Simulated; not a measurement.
System: silicon monoxide, SiO, net charge 0, singlet state. 
Structure (B3LYP-D3(BJ)/def2-TZVP minimum search):
```xyz
2

Si     0.0000     0.0000    -0.5502
O      0.0000     0.0000     0.9629
```
Charge 0, spin multiplicity 1.

Quantity: vertical ionisation energy (to the doublet state of charge +1; each state is the SCF solution reached for its spin; for the doublet the Hartree-Fock reference is unstable and T1 is 0.078), in eV. Correlated levels leave the core frozen; radicals and triplets are spin-unrestricted; no spin-orbit term is included. Non-relativistic. 

```tsv
level	program	vertical ionisation energy (eV)
RI-HF/aug-cc-pV(Q+d)Z	unnamed code	___
r2SCAN/def2-TZVPD	unnamed code	11.34
wB97X-V/def2-TZVPD	unnamed code	11.55
RI-MP2/def2-QZVPPD	unnamed code	12.52
CCSD/aug-cc-pV(Q+d)Z	unnamed code	___
CCSD(T)/def2-SVPD	unnamed code	___
CCSD(T)/def2-TZVPPD	unnamed code	11.53
CCSD(T)/aug-cc-pV(Q+d)Z	unnamed code	11.59
CCSD(T)/def2-QZVPPD	unnamed code	11.58
```

Problem. Fill in the missing entries.

Solution. 
- RI-HF/aug-cc-pV(Q+d)Z, vertical ionisation energy (eV): 9.90
- CCSD/aug-cc-pV(Q+d)Z, vertical ionisation energy (eV): 11.51
- CCSD(T)/def2-SVPD, vertical ionisation energy (eV): 11.48
